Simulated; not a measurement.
A set of related cells and their volume per atom.

Cell A: SiB6 (Pm-3m), 7 atoms in the cell; this is a cell whose start was taken from, or built on, an entry of a structure database, and that this text hasn't matched to a measured one, k-point mesh 8×8×8 on the run's own vectors.
```
B6Si
1.0
    4.13256     0.00000     0.00000
    0.00000     4.13256     0.00000
    0.00000     0.00000     4.13256
Si B
1 6
Direct
  0.00000   0.00000   0.00000
  0.79983   0.50000   0.50000
  0.20017   0.50000   0.50000
  0.50000   0.79983   0.50000
  0.50000   0.20017   0.50000
  0.50000   0.50000   0.79983
  0.50000   0.50000   0.20017
```

Cell B: SiB6 (R-3m), 14 atoms in the cell; this is a structure built by hand that this text hasn't matched to a measured one, k-point mesh 8×8×8 on the run's own vectors.
```
B6Si
1.0
    3.05077     1.76136     4.03686
   -3.05077     1.76136     4.03686
    0.00000    -3.52272     4.03686
B Si
12 2
Direct
  0.27415   0.82269   0.82269
  0.72585   0.17731   0.17731
  0.82269   0.82269   0.27415
  0.17731   0.17731   0.72585
  0.82269   0.27415   0.82269
  0.17731   0.72585   0.17731
  0.67255   0.98622   0.98622
  0.32745   0.01378   0.01378
  0.98622   0.98622   0.67255
  0.01378   0.01378   0.32745
  0.98622   0.67255   0.98622
  0.01378   0.32745   0.01378
  0.59670   0.59670   0.59670
  0.40330   0.40330   0.40330
```

Computed with an electronic-structure code (plane waves, PAW), its PAW set soft_1. Each column's cells are at rest at that level. The structures are the rest points that the relaxations reached, not proven lowest. The meshes named are those of the closing points.

Values (Å³):

```tsv
system	PBE	r2SCAN (own geometry)
A	10.08	10.06
B	9.30	9.25
```

With PBE the value of A exceeds that of B by 0.78 Å³. With r2SCAN (own geometry) the value of A exceeds that of B by 0.81 Å³.

The program is a code for electronic structure.
